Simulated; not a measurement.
## How the TO phonon frequency at L of rock-salt MgSe moves with the method

No measured value is used here.

```
level (code)     value (cm⁻¹)  cell (Å³/atom)
---------------  ------------  --------------
LDA              194           19.59
PBE              [?]           20.89
r²SCAN           184           20.48
HSE06            185           20.40
PBE0             184           20.42
```

**Question.** Complete the blanks.

**Answer.** 
- PBE, value (cm⁻¹): 178

Each level is taken at its own relaxed cell. Cutoffs and k meshes differ between the levels. The program's density-functional and Hartree–Fock values are scalar-relativistic unless marked +SOC, with PAW data made under PBE.
